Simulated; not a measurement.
**What each rung costs, and what it gives**

The pair of NH₃ (SMILES N, atoms 1–4) and CH₃NO (SMILES NC=O, atoms 5–10), both closed shells, in one local arrangement (a lower one may exist), relaxed at PBE0-D4/def2-TZVP:

| atom | x (Å) | y (Å) | z (Å) |
| --- | --- | --- | --- |
| N1 | 0.1764 | -0.3369 | -1.7440 |
| H2 | -0.5673 | -0.5884 | -2.3832 |
| H3 | -0.0376 | 0.5842 | -1.3648 |
| H4 | 1.0273 | -0.2578 | -2.2867 |
| N5 | 0.0468 | -0.5654 | 1.1601 |
| C6 | -0.2363 | 0.7183 | 1.4267 |
| O7 | -0.3670 | 1.5931 | 0.5930 |
| H8 | 0.1649 | -0.8471 | 0.1835 |
| H9 | 0.1388 | -1.2281 | 1.9076 |
| H10 | -0.3460 | 0.9280 | 2.5078 |

Interaction energies are counterpoise-corrected; the time is that of the whole pair.

Computed with an electronic-structure code (basis: as named in each row); correlated methods freeze the cores. B3LYP uses VWN-RPA correlation. Extrapolation: Hartree–Fock as exp(−7.88 √X), correlation as X^−2.97.

Times are rough, for one single point on 4 threads of a shared host (Intel Xeon 6975P-C).

The estimate by CCSD(T) at an estimated basis limit (MP2 extrapolated from triple and quadruple zeta, plus CCSD(T) − MP2 in triple zeta) is -36.6 kJ/mol.

| method | basis | time (s) | interaction energy (kJ/mol) | method less estimate |
| --- | --- | --- | --- | --- |
| HF | STO-3G | under 1 | -11.7 | 24.9 |
| PBE-D4 | STO-3G | under 1 | -45.4 | -8.9 |
| SPW92 | def2-SVP | under 1 | -60.4 | -23.8 |
| B3LYP-D4 | 6-31G | under 1 | -53.8 | -17.2 |
| PBE-D4 | def2-SVP | under 1 | -43.4 | -6.9 |
| PBE0-D4 | def2-SVP | under 1 | -43.1 | -6.6 |
| PBE-D4 | def2-TZVPPD | under 1 | -39.3 | -2.7 |
| revPBE-D4 | def2-TZVPPD | under 1 | -35.9 | 0.6 |
| wB97M-V | def2-SVP | 1 | -39.7 | -3.2 |
| BLYP-D4 | def2-TZVPPD | 1 | -36.1 | 0.4 |
| PBE0-D4 | def2-TZVPPD | 1 | -39.1 | -2.6 |
| B3LYP-D4 | def2-TZVPPD | 1 | -37.5 | -0.9 |
| HSE06-D4 | def2-TZVPPD | 1 | -38.9 | -2.4 |
| CCSD(T) | def2-SVP | 1 | -28.0 | 8.6 |
| r2SCAN-D4 | def2-TZVPPD | 2 | -38.1 | -1.6 |
| B97M-V | def2-TZVPPD | 2 | -36.5 | 0.1 |
| B2PLYP | def2-TZVPPD | 2 | -32.2 | 4.3 |
| wB97X-V | def2-TZVPPD | 3 | -35.9 | 0.7 |
| wB97M-V | def2-TZVPPD | 3 | -36.2 | 0.4 |
| MP2 | def2-QZVPPD | 9 | -35.7 | 0.8 |
| CCSD(T) | def2-TZVPPD | 33 | -33.8 | 2.8 |

No T1 diagnostic of these runs exceeds 0.017.
